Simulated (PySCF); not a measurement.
These 8 structures share the formula C4H8O2. Computed with PBE0-D3(BJ)/def2-SVP geometry optimisation, gas phase (PySCF 2.14.0). One conformer each; no zero-point energy, no entropy. No frequencies were run at this level. Point groups hold within 0.08 Å.

Task: Order them by energy at this level, lowest first, and give relative energies in kcal/mol.
A. `[CH2:1]1[CH2:2][O:3][CH2:4][O:5][CH2:6]1` with C6–C1–C2–O3 52°, C1–C2–O3–C4 -56°, C2–O3–C4–O5 61°, O3–C4–O5–C6 -60° (1,3-dioxane)
B. `[CH3:1][CH2:2][CH2:3][C:4](=[O:5])[OH:6]` with C1–C2–C3–C4 -177°, C2–C3–C4–O5 6°, C3–C4–O6–H -179° (butyric acid)
C. `[CH2:1]1[CH2:2][O:3][CH2:4][CH2:5][O:6]1` with O6–C1–C2–O3 -57°, C1–C2–O3–C4 57°, C2–O3–C4–C5 -57°, O3–C4–C5–O6 57°
D. `[CH3:1][C@H:2]1[CH2:3][O:4][CH2:5][O:6]1` with C1–C2–C3–O4 154°, C2–C3–O4–C5 -27°, C3–O4–C5–O6 8°, O4–C5–O6–C2 16° (4-methyl-1,3-dioxolane)
E. `[CH3:1][CH2:2][O:3][CH2:4][CH:5]=[O:6]` with C1–C2–O3–C4 178°, C2–O3–C4–C5 -77°, O3–C4–C5–O6 163°
F. `[CH3:1][CH:2]([CH3:3])[C:4](=[O:5])[OH:6]` with C1–C2–C4–O5 3°, C2–C4–O6–H 180°
G. `[CH3:1][CH:2]([CH3:3])[O:4][CH:5]=[O:6]` with C1–C2–O4–C5 -84°, C2–O4–C5–O6 0°
H. `[CH3:1][CH2:2][C:3](=[O:4])[O:5][CH3:6]` with C1–C2–C3–O4 -4°, C2–C3–O5–C6 179°

Result: F (0.0), B (0.5), H (10.2), G (11.9), A (29.8), D (31.8), C (35.8), E (40.2).

As drawn, the lowest has an O–H bond and a C(=O)–O unit, which the highest lacks. Neighbours under 2.5 kcal/mol apart (CC(C)C(=O)O and CCCC(=O)O; CCC(=O)OC and CC(C)OC=O; C1COCOC1 and C[C@H]1COCO1) can change places with a better method, another conformer or zero-point energy.

```csv
SMILES,E (Eh),E rel (kcal/mol),dipole (D),point group,"A, B, C (MHz)"
CC(C)C(=O)O,-307.15132,0.0,1.59,C1,"4937, 3222, 2184"
CCCC(=O)O,-307.15060,0.5,1.47,near Cs,"9115, 1842, 1578"
CCC(=O)OC,-307.13500,10.2,1.67,near Cs,"9612, 2161, 1825"
CC(C)OC=O,-307.13238,11.9,2.01,C1,"6448, 2526, 2118"
C1COCOC1,-307.10379,29.8,1.96,Cs,"5061, 4871, 2788"
C[C@H]1COCO1,-307.10067,31.8,1.28,C1,"7299, 3309, 2491"
C1COCCO1,-307.09422,35.8,0.00,C2h,"5149, 4747, 2777"
CCOCC=O,-307.08724,40.2,2.11,C1,"11180, 1598, 1506"
```

Time and hardware: 8 timed runs behind this (PBE0-D3(BJ)/def2-SVP geometry optimisation; inputs of 14 atoms) took 21 to 79 s of wall time each (median 37 s), on one thread of various Intel Xeon processors (where recorded). Some hosts were shared with other jobs.
